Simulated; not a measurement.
Reaction: C2H8Si (SMILES C[SiH2]C) → CH5Si (SMILES [SiH2]C, doublet) + CH3 (SMILES [CH3], doublet) (the C-Si bond breaks)
Each species at its own B3LYP-D3(BJ)/def2-TZVP minimum.

Total energies in hartree. Open shells are spin-unrestricted; no spin-orbit coupling. Correlated methods leave the cores frozen. No relativity.

```tsv
species	HF/cc-pV(T+d)Z	CCSD(T)/cc-pV(T+d)Z	HF/cc-pV(Q+d)Z	CCSD(T)/cc-pV(Q+d)Z	CCSD(T)/cc-pV(D+d)Z	CCSDT(Q)/cc-pV(D+d)Z
1: C2H8Si (dimethylsilane, SMILES C[SiH2]C)	-369.38774	-369.94909	-369.39649	-369.98531	-369.81682	-369.81853
2: CH5Si (SMILES C[SiH2], doublet)	-329.70328	-330.04134	-329.70928	-330.06385	-329.96032	-329.96156
3: CH3 (SMILES [CH3], doublet)	-39.57748	-39.76098	-39.58026	-39.77245	-39.71583	-39.71634
```

**Question.** Work out the bond dissociation energy (enthalpy at 298 K, B3LYP-D3(BJ) rigid-rotor harmonic-oscillator terms) in kJ/mol: take Hartree-Fock from cc-pV(Q+d)Z, extrapolate the CCSD(T) correlation energy as X^-3 (X = 3, 4), and add CCSDT(Q) - CCSD(T) in cc-pV(D+d)Z. The further terms named in the bracket sum to -0.00668 hartree. 1 hartree = 2625.5 kJ/mol.

**Answer.** 
Species 1: correlation (64·(-0.58882) - 27·(-0.56135))/37 = -0.60887; step -0.00171; E1 = -369.39649 + (-0.60887) + (-0.00171) = -370.00707
Species 2: correlation (64·(-0.35457) - 27·(-0.33806))/37 = -0.36662; step -0.00124; E2 = -329.70928 + (-0.36662) + (-0.00124) = -330.07714
Species 3: correlation (64·(-0.19219) - 27·(-0.18350))/37 = -0.19853; step -0.00051; E3 = -39.58026 + (-0.19853) + (-0.00051) = -39.77930
-1·E1 +1·E2 +1·E3 -0.00668 = 0.14395 hartree = 378.0 kJ/mol.
